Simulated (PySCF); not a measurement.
Species: C4H8NO (doublet state).
Geometry (GFN2-xTB, Å), atoms numbered from 1 in this order:
```xyz
14
C4H8NO angstrom
C     -0.7245    1.1903    0.4595
C     -0.2926   -0.1536    0.0051
C     -1.2738   -1.2611   -0.1314
N      1.0180   -0.4046   -0.2942
C      2.0846    0.4458   -0.2431
O      2.0665    1.6166    0.0860
H     -1.7954    1.1940    0.6450
H     -0.4854    1.9522   -0.2844
H     -0.2008    1.4837    1.3711
H     -1.7666   -1.4638    0.8230
H     -2.0604   -0.9987   -0.8437
H     -0.7972   -2.1785   -0.4715
H      1.2167   -1.3505   -0.5949
H      3.0103   -0.0723   -0.5487
```

The hyperfine couplings belong to this conformer and change with its torsions.

The species is `C(N[C](C)C)=O` [radical].

Method: PySCF 2.14.0, UKS B3LYP, pcH-1 on C H N O, non-relativistic, mean-field spin-orbit, GIAO. The structure is a single GFN2-xTB conformer in the gas phase; no vibrational or solvent corrections. The geometry wasn't refined by DFT: couplings that depend on bond lengths, twists or pyramidal angles can differ widely from those at the functional's own minimum. No stability test was run, so a lower SCF solution isn't excluded.

(1) Predict the first-order ENDOR lines of H10/H11/H12, H7/H8/H9, H14 and H13 under fast tumbling at B = 1211.9 mT (Q band).

(2) Which pairs are centred on the nuclear Larmor frequency, and which on half the coupling?

Results:

(1) ν± = |νn ± a/2|, one line for each electron-spin manifold; νn = |g_N| × 7.62259 MHz/T × B.

| nuclei | isotope | g_N | νn (MHz) | a_iso (MHz) | lower line (MHz) | upper line (MHz) |
| --- | --- | --- | --- | --- | --- | --- |
| H10/H11/H12 | 1H | 5.5857 | 51.60 | 60.61 | 21.29 | 81.90 |
| H7/H8/H9 | 1H | 5.5857 | 51.60 | 60.05 | 21.57 | 81.63 |
| H14 | 1H | 5.5857 | 51.60 | -10.89 | 46.16 | 57.04 |
| H13 | 1H | 5.5857 | 51.60 | -2.04 | 50.58 | 52.62 |

(2) Centred on νn, since |a| < 2νn: H10/H11/H12, H7/H8/H9, H14 and H13. No pair has |a| > 2νn.

Couplings of abundant isotopes left out: N4 (-6.9 MHz).

Means are taken over nuclei equivalent by connectivity, which assumes that they swap fast. C1 and C3, with what hangs on them, aren't averaged: C2 is flat or nearly so (angle sum 360°), and its turn about the short C2–N4 bond (1.37 Å) is taken as slow. The three 1H nuclei of mean +60.1 MHz run from 1.9 to 89.6 MHz in the frozen geometry. The three 1H nuclei of mean +60.6 MHz run from 2.4 to 89.8 MHz in the frozen geometry.

Run time: the PySCF run behind this (14 atoms in its input) needed 39 s (wall time) on one thread of Arm Neoverse V2, with a peak memory of 0.89 GiB. The host was shared with other jobs.
